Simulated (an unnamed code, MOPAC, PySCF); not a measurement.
Quantity: vertical ionisation energy (energy after one electron is removed minus that of the parent at the parent's geometry), in eV, for 12 gas-phase cases. Each level is set beside frozen-core CCSD(T)/cc-pVTZ (unnamed code) at the same geometry; that level has limits of its own, so these are differences and not errors against nature. The cases were drawn at random from main-group species without core potentials whose T1 diagnostic is under 0.02 (0.04 for open shells) and whose DFT solution showed no instability where it was tested. HF, MP2 and DFT values come from PySCF or the unnamed code, semi-empirical ones (differences of heats of formation) from MOPAC.

```
case                                                                reference level  PBE-D3(BJ)/def2-TZVP
------------------------------------------------------------------  ---------------  --------------------
`C=[SiH][SiH3]`                                                                8.62                  8.57
`NC#C[SiH3]`                                                                   8.91                  8.58
`[SiH3][SiH]([SiH3])Cl`                                                        9.79                  9.30
`[H]/B=C(\C)N`                                                                 7.48                  7.27
`CN=C=[SiH2]`                                                                  7.41                  7.50
`CO`                                                                          10.94                 10.62
`O`                                                                           12.46                 12.67
`[H]/N=C(\B)C`                                                                 9.63                  9.43
`CO`                                                                          10.94                 10.62
`CN(C)C`                                                                       8.33                  8.14
`CC#N`                                                                        12.35                 12.00
`O/[SiH]=[SiH]\O` (H–O–Si–Si torsion 52°, Si–Si–O–H torsion -118°)             7.78                  7.62
```

Question: How far do PBE and the other levels lie from the reference level over this set, and where does PBE do worst and best?

Answer: 
```tsv
level	cases	mean signed difference	mean absolute difference	largest
B3LYP-D3(BJ)/def2-TZVP	8	-0.034	0.131	+0.230
M06-2X/def2-TZVP	5	+0.039	0.077	+0.105
PBE-D3(BJ)/def2-TZVP	12	-0.191	0.242	-0.49
frozen-core MP2/cc-pVTZ	12	+0.176	0.210	+0.396
B3LYP/6-31G*	11	-0.259	0.259	-0.404
PBE/6-31G*	11	-0.393	0.393	-0.56
SVWN5/6-31G*	10	-0.219	0.276	-0.411
minus the HOMO energy of AM1	11	+0.279	0.328	+0.84
minus the HOMO energy of B3LYP-D3(BJ)/def2-TZVP	8	-2.66	2.66	-3.85
minus the HOMO energy of B3LYP/6-31G*	11	-3.09	3.09	-4.56
minus the HOMO energy of HF/3-21G	11	+0.386	0.49	+0.84
minus the HOMO energy of HF/6-31G*	11	+0.49	0.65	+1.13
minus the HOMO energy of HF/STO-3G	11	-1.85	1.85	-3.80
minus the HOMO energy of M06-2X/def2-TZVP	5	-1.07	1.07	-1.34
minus the HOMO energy of PBE-D3(BJ)/def2-TZVP	12	-3.76	3.76	-5.49
minus the HOMO energy of PM3	11	+0.069	0.399	+1.06
minus the HOMO energy of PM6	11	-0.345	0.49	-1.34
minus the HOMO energy of PM7	11	+0.245	0.414	+0.94
minus the HOMO energy of SVWN5/6-31G*	11	-4.13	4.13	-6.21
HF/6-31G*	11	-1.26	1.26	-1.64
HF/cc-pVTZ	12	-1.24	1.24	-1.62
```
PBE-D3(BJ)/def2-TZVP lies farthest off for `[SiH3][SiH]([SiH3])Cl` (-0.49 eV); `CC#N` (-0.345 eV); `NC#C[SiH3]` (-0.329 eV). It lies closest for `C=[SiH][SiH3]` (-0.048 eV); `CN=C=[SiH2]` (+0.095 eV); `O/[SiH]=[SiH]\O` (H–O–Si–Si torsion 52°, Si–Si–O–H torsion -118°) (-0.158 eV).
